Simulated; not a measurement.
A calculation on LiTaO₃ (R3c, No. 161) returned lattice constant a 5.191 Å, lattice parameter c 13.915 Å, cohesive energy 6.54 eV/atom.

Which level of theory produced these numbers?
A. LDA
B. PBE-D3(BJ)
C. PBEsol
D. PBE

D, PBE

The others give: PBE-D3(BJ) 5.139 Å, 13.823 Å, 6.76 eV/atom; PBEsol 5.139 Å, 13.765 Å, 6.93 eV/atom; LDA 5.073 Å, 13.655 Å, 7.59 eV/atom.

Unless a cell is named, each level is at its own relaxed cell (LDA 10.14, PBE 10.82, PBE-D3(BJ) 10.54, PBEsol 10.49 Å³/atom).

The program's density-functional and Hartree–Fock values are scalar-relativistic unless marked +SOC, with PAW data made under PBE.
